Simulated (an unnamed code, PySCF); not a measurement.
Pulling on the Si1–H2 bond in SiH4 (SMILES [SiH4]) (multiplicity 1 held, fragments rigid). Energies count from the point at 1.480 Å.
Geometry at that point (charge 0, multiplicity 1):
```xyz
5

Si     0.0000     0.0000     0.0000
H     -0.1836    -1.1463    -0.9184
H     -0.7386     1.1725    -0.5205
H      1.4402     0.3279     0.0981
H     -0.5179    -0.3540     1.3408
```

R- and RO- levels are restricted; in cc, def2 and unpolarised 6-31G sets they are followed outwards from rest. U- levels take the lowest unrestricted solution at each point, which mixes spins at long bonds. Curves can end on different states.

Rows in 3-21G carry no dispersion term and start afresh at each structure.

The values were computed with the unnamed code (Gaussian orbitals); PySCF for 3-21G rows. Values without a source in brackets are computed.

Q: One of these levels gives 3.956 eV for the energy at R = 4.737 Å. Name it.
A) R-r2SCAN/cc-pV(T+d)Z
B) U-PBE/cc-pV(T+d)Z
C) R-HF/3-21G

A: B, U-PBE/cc-pV(T+d)Z. The others give 7.658 (R-HF/3-21G), 5.600 (R-r2SCAN/cc-pV(T+d)Z)

Doubts at one or more of the structures used: a restricted determinant that unrestricted orbitals would lower (R-HF/3-21G, R-r2SCAN/cc-pV(T+d)Z); a spin-contaminated determinant (U-PBE/cc-pV(T+d)Z).

The unnamed code is a quantum-chemistry and plane-wave program.
